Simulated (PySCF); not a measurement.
Lewis adducts of Al(H)3. Gas-phase values, no solvent. One relaxed conformer stands for each flexible species; it need not be the lowest. Strings in code marks are SMILES.

Method: PBE-D3(BJ)/def2-TZVP // B3LYP-D3(BJ)/def2-SVP (PySCF 2.14.0). 

A: adduct with N(CH3)3 ([Al(H)3(N(CH3)3)])
B: adduct with CH3OH
C: adduct with NH3
D: free Lewis acid (`[AlH3]`)
E: free base CH3CN (`CC#N`)

Question: A design calls for the highest LUMO in this set. Which member fits?

Answer: E (-0.28 eV); next is A (-0.44 eV).
